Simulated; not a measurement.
Input file:

```yaml
crystal:
  periodic: [false, false, false]
  atoms:
    - {symbol: Ge, position_ang: [0.000000, -0.030265, 0.000000]}
    - {symbol: H, position_ang: [0.000000, 1.090584, -1.133489]}
    - {symbol: H, position_ang: [0.000000, 1.090579, 1.133493]}
basis:
  gaussian: {orbitals: cc-pVTZ-DK, fitting: {mean_field: def2-universal-jkfit}}
magnetization: {spin_polarized: true, initial_magnetization: 0}
hamiltonian: {xc: {name: B3LYP}}
correlation: {method: bccd, electrons: outside_noble_gas}
```

```sh
$ dft run in.yaml --threads 1 --pin off --events-out ev --progress --plain --max-ram 2393MiB
```

Q: Roughly how long does this take on 1 thread of Intel Xeon Platinum 8488C, shared host, and how much host memory?

A: 2.8 s wall and 0.18 GiB.

```
302 factors; integrals over basis functions are off by at most 1.2e0 eV
mean field evaluation 1: about -57143.8524 eV, gradient 1.1e1 eV
mean field evaluation 2: about -57143.8520 eV, gradient 1.1e1 eV
mean field evaluation 4: about -57144.4113 eV, gradient 1.4e0 eV
mean field evaluation 8: about -57144.4179 eV, gradient 6.6e-3 eV
mean field evaluation 16: about -57144.4011 eV, gradient 3.6e-1 eV
mean field -57144.41793796 eV, -2100.0186253425 hartree, gradient 2.0e-6 eV, S^2 0.000000; 2 other end points of the search recorded, 0 dependent functions left out
14 core orbitals not correlated: weight in the atoms' cores, before any rotation towards them, 0.999 or more for the frozen orbitals, at most 0.000 for the correlated occupied ones
reference -57094.96899240 eV, -2098.2014101107 hartree; 3, 3 occupied and 54, 54 virtual orbitals, 302 factors
second order -2.90976877 eV of doubles, -0.17120444 eV of singles
cycle   1  -3.51346423 eV  change   -4.4e-1 eV  update   5.6e-2
cycle   2  -3.68943705 eV  change   -1.8e-1 eV  update   2.2e-2
cycle   3  -3.70609937 eV  change   -1.7e-2 eV  update   7.2e-3
cycle   4  -3.70706830 eV  change   -9.7e-4 eV  update   2.9e-3
cycle   5  -3.70639213 eV  change    6.8e-4 eV  update   9.6e-4
cycle   6  -3.70651089 eV  change   -1.2e-4 eV  update   2.8e-4
cycle   7  -3.70658588 eV  change   -7.5e-5 eV  update   8.5e-5
cycle   8  -3.70657016 eV  change    1.6e-5 eV  update   2.3e-5
cycle   9  -3.70656798 eV  change    2.2e-6 eV  update   6.4e-6
Total energy: -57098.67556038 eV, -2098.3376239715 hartree
Relativity: scalar
```
